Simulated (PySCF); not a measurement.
Ranking problems on computed properties.

All species are isolated and taken at one optimised geometry, non-relativistic unless stated. Electronic properties by PySCF.

Dipoles, sizes and rotational constants follow the conformer. The torsions of the flexible species, by atom-mapped SMILES:
- `[CH2:1]=[CH:2][CH2:3][N:4]([CH3:5])/[CH:6]=[CH:7]/[F:8]`: C1–C2–C3–N4 124°, C2–C3–N4–C5 -67°, C3–N4–C6–C7 -154°
- `[H]/[N:5]=[CH:4]\[CH2:3][C:2](=[CH2:1])[C@H:6]([CH3:7])[F:8]`: C1–C2–C3–C4 -95°, C2–C3–C4–N5 -135°, C1–C2–C6–C7 97°
- `[NH2:1][C:2](=[O:3])[CH2:4][OH:5]`: N1–C2–C4–O5 180°, H–N1–C2–O3 -179°, H–N1–C2–O3 0°, H–O5–C4–C2 0°
- `[CH3:1][C@@H:2]([Cl:3])[C@H:4]([C:5](=[O:6])[OH:7])[CH:8]([F:9])[F:10]`: C1–C2–C4–C5 -71°, C2–C4–C5–O6 -94°, C2–C4–C8–F9 -171°, H–O7–C5–C4 180°
- `[CH3:1][c:2]1[cH:3][cH:4][c:5]([CH3:6])[c:7]([C:8](=[O:9])[Cl:10])[cH:11]1`: C5–C7–C8–O9 11°
- `[CH3:1][C@@:2]([CH2:3][C:4]#[N:5])([CH2:6][CH2:7][F:8])[SiH2:9][F:10]`: C1–C2–C3–C4 179°, C1–C2–C6–C7 71°, C2–C6–C7–F8 65°, C1–C2–Si9–F10 72°
- `[CH2:1]=[CH:2][CH2:3]/[N+:4](=[CH:5]\[CH3:6])[CH2:7][C:8]([F:9])([F:10])[F:11]`: C1–C2–C3–N4 123°, C2–C3–N4–C5 102°, C3–N4–C7–C8 -93°, N4–C7–C8–F9 64°

The conformers of `C#CC[PH+]1CCPCC1` aren't listed.

(1) Rank by smallest rotational constant, highest first (GFN2-xTB).
A. `Cc1ccc(C)c(C(=O)Cl)c1`
B. `N1C(=O)C=CC1=O`
C. `C=CCN(C)/C=C/F`
D. `NC(=O)CO`
E. `C[C@@H](Cl)[C@H](C(=O)O)C(F)F`
F. `[H]/N=C\CC(=C)[C@H](C)F`

(2) Rank by HOMO–LUMO gap, highest first (PBE0/pcSseg-1 at GFN2-xTB geometries).
A. `OCC(N)=O`
B. `C#CC[PH+]1CCPCC1`
C. `Cc1ccc(C)c(C(=O)Cl)c1`
D. `C=CCN(C)/C=C/F`
E. `C[C@@](CC#N)(CCF)[SiH2]F`
F. `F[C@H](C(C/C=N\[H])=C)C`

(3) By how much do the two ends of that ranking differ?

(4) Rank by HOMO energy, lowest first (PBE0/pcSseg-1 at GFN2-xTB geometries).
A. `NC(=O)CO`
B. `CC1=CC(C(=O)Cl)=C(C)C=C1`
C. `C(C[C@@](C)([SiH2]F)CCF)#N`
D. `C#CC[PH+]1CCPCC1`
E. `O=C1C=CC(=O)N1`
F. `C(/[N+](=C/C)CC=C)C(F)(F)F`

(5) Rank by dipole moment, lowest first (PBE0/pcSseg-1 at GFN2-xTB geometries).
A. `C[C@@](CC#N)(CCF)[SiH2]F`
B. `O=C1C=CC(=O)N1`
C. `Cc1ccc(C)c(c1)C(Cl)=O`
D. `C[C@@H](Cl)[C@H](C(=O)O)C(F)F`
E. `[H]/N=C\CC(=C)[C@H](C)F`
F. `C=CCN(C)/C=C/F`
G. `NC(=O)CO`

Answers

(1) D (3.003 GHz), B (1.773 GHz), F (1.065 GHz), C (0.878 GHz), E (0.766 GHz), A (0.502 GHz).

(2) E (9.13 eV), A (8.21 eV), B (6.98 eV), F (6.81 eV), D (5.69 eV), C (5.30 eV).

(3) By 3.83 eV, between `C[C@@](CC#N)(CCF)[SiH2]F` and `Cc1ccc(C)c(C(=O)Cl)c1`.

(4) F (-12.15 eV), D (-10.97 eV), C (-8.63 eV), E (-8.13 eV), A (-7.72 eV), B (-7.36 eV).

(5) E (1.32 D), B (1.62 D), F (2.82 D), D (3.39 D), C (4.16 D), G (4.49 D), A (5.27 D).

Time and hardware: 9 timed runs behind this (PBE0/pcSseg-1 NMR shielding; inputs of 10 to 22 atoms) took 6.4 s to 3.5 min of wall time each (median 60 s), on one thread of various Arm Neoverse and Intel Xeon processors (where recorded). Some hosts were shared, so the times are rough.
